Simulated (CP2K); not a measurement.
# C2H6Si (SiMe2): PM3

What is the energy difference between two shapes of C2H6Si (SiMe2) at PM3? 

The results are computed with CP2K 2026.2.

3 further runs of the same task are left out: 1 that didn't finish, 2 set aside as unsound or not needed.

### Step 1. The molecule

C2H6Si: 9 atoms, total charge 0, spin state singlet. SMILES: `C[Si]C`. The shape is that of a GFN2-xTB optimisation.

Bond lengths: Si1–C2 1.926 Å, Si1–C6 1.926 Å, C2–H3 1.091 Å, C2–H4 1.091 Å, C2–H5 1.088 Å, C6–H7 1.091 Å, C6–H8 1.091 Å, C6–H9 1.088 Å. Some angles: C2–Si1–C6 98.8°, Si1–C2–H3 111.3°, Si1–C2–H4 111.6°, Si1–C2–H5 111.8°, Si1–C6–H7 111.2°, Si1–C6–H8 111.7°, Si1–C6–H9 111.7°, H3–C2–H4 107.4°, H3–C2–H5 107.2°, H4–C2–H5 107.3°.

### Step 2. Energy and gradient at PM3

gas.inp reads:

```
&GLOBAL
  PROJECT_NAME gas
  RUN_TYPE ENERGY_FORCE
  PRINT_LEVEL MEDIUM
&END GLOBAL

&FORCE_EVAL
  METHOD QS
  &DFT
    CHARGE 0
    MULTIPLICITY 1
    &QS
      METHOD PM3
      EPS_DEFAULT 1.0E-10
      &SE
        &COULOMB
          CUTOFF [angstrom] 50
          RC_RANGE [angstrom] 0
        &END COULOMB
        &EXCHANGE
          CUTOFF [angstrom] 50
          RC_RANGE [angstrom] 0
        &END EXCHANGE
      &END SE
    &END QS
    &POISSON
      PERIODIC NONE
      POISSON_SOLVER ANALYTIC
    &END POISSON
    &SCF
      SCF_GUESS ATOMIC
      EPS_SCF 1.0E-07
      MAX_SCF 30
      &OT ON
        MINIMIZER CG
        PRECONDITIONER FULL_ALL
      &END OT
      &OUTER_SCF
        EPS_SCF 1.0E-07
        MAX_SCF 5
      &END OUTER_SCF
    &END SCF
    &PRINT
      &MOMENTS
        PERIODIC F
        REFERENCE COM
        MAX_MOMENT 1
      &END MOMENTS
      &MO_CUBES
        NLUMO 3
        NHOMO -1
        WRITE_CUBE F
      &END MO_CUBES
      &HIRSHFELD OFF
      &END HIRSHFELD
    &END PRINT
  &END DFT
  &SUBSYS
    &CELL
      ABC [angstrom] 20.9 17.8 17.9
      PERIODIC NONE
    &END CELL
    &COORD
      UNIT bohr
      Si    -0.0025322     0.0216374    -2.4353656
      C      2.7625339    -0.0300655    -0.0696553
      H      2.7312212    -1.7392472     1.0814903
      H      2.6909322     1.5803024     1.2146026
      H      4.5844567     0.0291207    -1.0223985
      C     -2.7626284     0.0299900    -0.0630413
      H     -2.7499673     1.7376977     1.0904665
      H     -2.6695783    -1.5811527     1.2184576
      H     -4.5844189    -0.0483014    -1.0145373
    &END COORD
    &TOPOLOGY
      &CENTER_COORDINATES
      &END CENTER_COORDINATES
    &END TOPOLOGY
  &END SUBSYS
  &PRINT
    &FORCES ON
    &END FORCES
  &END PRINT
&END FORCE_EVAL
```

Launch:

```
$ OMP_NUM_THREADS=1 cp2k.psmp -i gas.inp > gas.out 2>&1
```

Log:

```text
CP2K| version string:                                       CP2K version 2026.2
[...]
 GLOBAL| Method name                                                        CP2K
[...]
 GLOBAL| Run type                                                   ENERGY_FORCE
[...]
                             - Atoms:                                          9
[...]
                             - Spherical basis functions:                     18
[...]
 Number of electrons:                                                         18
[...]
     1 OT CG       0.15E+00    0.0     0.44148010       -10.6826349918 -1.07E+01
[...]
     6 OT CG       0.39E+00    0.0     0.00000009       -14.7189754331 -7.20E-12
  *** SCF run converged in     6 steps ***
  Core-core repulsion energy [eV]:                            766.95113242740422
  Core Hamiltonian energy [eV]:                              -585.55745582722864
  Two-electron integral energy [eV]:                        -1163.83473416947209
  Electronic energy [eV]:                                   -1167.47482291196479
  Total energy [eV]:                                         -400.52369048456057
  Atomic reference energy [eV]:                               401.76532953922055
  Heat of formation [kcal/mol]:                                28.63287907851734
[...]
 SE_DIPOLE| Moment [Debye]         -0.00202190       0.01464279      -2.06477092
 SE_DIPOLE| Derivative [a.u.]       0.00000000       0.00000000       0.00000000
 *** WARNING in qs_scf_post_se.F:140 :: Printing of MO cube files not ***
 *** implemented for Semi-Empirical method.                           ***
 ENERGY| Total FORCE_EVAL ( QS ) energy [hartree]            -14.718975433072877
 FORCES| Atomic forces [hartree/bohr]
 FORCES|   Atom     x               y               z               |f|
 FORCES|      1  6.12765918E-05 -1.89421060E-04  2.75038256E-02   2.75045461E-02
 FORCES|      2 -1.18282500E-02  6.84171494E-04 -1.51322555E-02   1.92187603E-02
 FORCES|      3 -1.37048954E-03 -3.10150423E-03  1.92253659E-03   3.89791188E-03
 FORCES|      4 -1.34759802E-03  2.61693606E-03  2.09860464E-03   3.61504028E-03
 FORCES|      5  2.54958483E-03  1.13316871E-04 -2.61902401E-03   3.65684431E-03
 FORCES|      6  1.18651101E-02 -5.94757625E-04 -1.52622346E-02   1.93408992E-02
 FORCES|      7  1.35240694E-03  3.21538792E-03  1.94734578E-03   3.99498180E-03
 FORCES|      8  1.33113686E-03 -2.58487524E-03  2.09863843E-03   3.58577588E-03
 FORCES|      9 -2.61317781E-03 -1.59254184E-04 -2.55743682E-03   3.65985563E-03
 FORCES| Sum    -2.77555756E-17 -2.60208521E-17  4.85722573E-17
 FORCES| Total atomic force                                       6.16986297E-17
[...]
```

Run time: 0.88 s. Hardware: 1 thread of Arm Neoverse N1, shared host; peak memory 0.14 GiB.

### Step 3. The distorted shape at the same level

gas.inp reads:

```
&FORCE_EVAL
 METHOD QUICKSTEP
 &DFT
  &QS
   METHOD PM3
   EPS_DEFAULT 1.0E-10
   &SE
    &COULOMB
     CUTOFF [angstrom] 50
     RC_RANGE [angstrom] 0
    &END COULOMB
    &EXCHANGE
     CUTOFF [angstrom] 50
     RC_RANGE [angstrom] 0
    &END EXCHANGE
   &END SE
  &END QS
  &POISSON
   PERIODIC NONE
   POISSON_SOLVER ANALYTIC
  &END POISSON
  &SCF
   SCF_GUESS ATOMIC
   EPS_SCF 1.0E-07
   MAX_SCF 30
   &OT
    MINIMIZER CG
    PRECONDITIONER FULL_ALL
   &END OT
   &OUTER_SCF
    EPS_SCF 1.0E-07
    MAX_SCF 5
   &END OUTER_SCF
  &END SCF
  &PRINT
   &MOMENTS
    PERIODIC F
    REFERENCE COM
    MAX_MOMENT 1
   &END MOMENTS
   &MO_CUBES
    NLUMO 3
    NHOMO -1
    WRITE_CUBE F
   &END MO_CUBES
   &HIRSHFELD OFF
   &END HIRSHFELD
  &END PRINT
 &END DFT
 &SUBSYS
  &CELL
   ABC 20.9 17.9 18
   PERIODIC NONE
  &END CELL
  &COORD
   UNIT bohr
   Si     0.0822957     0.0807329    -2.5417478
   C      2.8127950    -0.0819404    -0.1078656
   H      2.6908869    -1.8419935     1.0248552
   H      2.7443888     1.6363535     1.1565218
   H      4.5948218     0.0830724    -1.1363018
   C     -2.7945383     0.1254344    -0.1741458
   H     -2.7358680     1.7111867     0.9982573
   H     -2.7144744    -1.5364815     1.1310389
   H     -4.5828164     0.0512286    -0.8472455
  &END COORD
  &TOPOLOGY
   &CENTER_COORDINATES
   &END CENTER_COORDINATES
  &END TOPOLOGY
 &END SUBSYS
 &PRINT
  &FORCES ON
  &END FORCES
 &END PRINT
&END FORCE_EVAL
&GLOBAL
 PROJECT gas
 RUN_TYPE ENERGY_FORCE
 PRINT_LEVEL MEDIUM
&END GLOBAL
```

Launch:

```
$ OMP_NUM_THREADS=1 cp2k.psmp -i gas.inp > gas.out 2>&1
```

Log:

```text
CP2K| version string:                                       CP2K version 2026.2
[...]
 GLOBAL| Method name                                                        CP2K
[...]
 GLOBAL| Run type                                                   ENERGY_FORCE
[...]
                             - Atoms:                                          9
[...]
                             - Spherical basis functions:                     18
[...]
 Number of electrons:                                                         18
[...]
     1 OT CG       0.15E+00    0.0     0.44316993       -10.6608805617 -1.07E+01
[...]
     7 OT CG       0.38E+00    0.0     0.00000002       -14.7057683642 -3.84E-13
  *** SCF run converged in     7 steps ***
  Core-core repulsion energy [eV]:                            764.50092221811224
  Core Hamiltonian energy [eV]:                              -584.96642577403406
  Two-electron integral energy [eV]:                        -1159.39760861810464
  Electronic energy [eV]:                                   -1164.66523008308650
  Total energy [eV]:                                         -400.16430786497415
  Atomic reference energy [eV]:                               401.76532953922055
  Heat of formation [kcal/mol]:                                36.92043982406493
[...]
 SE_DIPOLE| Moment [Debye]         -0.12310071       0.03667061      -1.96869626
 SE_DIPOLE| Derivative [a.u.]       0.00000000       0.00000000       0.00000000
 *** WARNING in qs_scf_post_se.F:140 :: Printing of MO cube files not ***
 *** implemented for Semi-Empirical method.                           ***
 ENERGY| Total FORCE_EVAL ( QS ) energy [hartree]            -14.705768364241393
 FORCES| Atomic forces [hartree/bohr]
 FORCES|   Atom     x               y               z               |f|
 FORCES|      1 -9.68869743E-03 -1.36408479E-03  3.24599550E-02   3.39025112E-02
 FORCES|      2 -1.77743301E-02  1.54869058E-02 -5.42498267E-03   2.41909383E-02
 FORCES|      3  4.40530229E-03  1.22431999E-02 -5.38301125E-03   1.40811733E-02
 FORCES|      4 -1.16972159E-03 -1.97267207E-02 -7.98540621E-03   2.13138094E-02
 FORCES|      5  1.50558791E-03 -6.45208105E-03  3.47781280E-03   7.48273525E-03
 FORCES|      6  6.63122920E-02 -3.85376330E-02  3.02757786E-03   7.67569896E-02
 FORCES|      7  8.81715324E-03  3.60030207E-02  2.39950067E-02   4.41556343E-02
 FORCES|      8  7.58706790E-03  4.49460372E-03 -5.69115263E-03   1.04954409E-02
 FORCES|      9 -5.99946542E-02 -2.14721045E-03 -3.84757997E-02   7.13046717E-02
 FORCES| Sum    -1.52655666E-16 -1.59594560E-16 -2.08166817E-16
 FORCES| Total atomic force                                       3.03492339E-16
[...]
```

It took 0.89 s on 1 thread of Arm Neoverse N1, shared host; peak memory 0.14 GiB.

### Step 4. Results

At PM3:

| quantity | value |
| --- | --- |
| first shape: total energy | -14.71898 Eh |
| first shape: dipole moment | 2.06 D |
| first shape: heat of formation at this unrelaxed shape | 28.6 kcal/mol |
| first shape: largest force on an atom | 1.414 eV/Å |
| distorted shape: total energy | -14.70577 Eh |
| distorted shape: dipole moment | 1.97 D |
| distorted shape: heat of formation at this unrelaxed shape | 36.9 kcal/mol |
| distorted shape: largest force on an atom | 3.947 eV/Å |
| energy change with the atoms displaced | 0.359 eV |

With the atoms displaced the energy rises by 0.36 eV (34.7 kJ/mol). The first shape isn't relaxed at this level, so the change isn't measured from a minimum. The largest force (first shape) is 1.41 eV/Å: the shape isn't a stationary point for this species at this level.
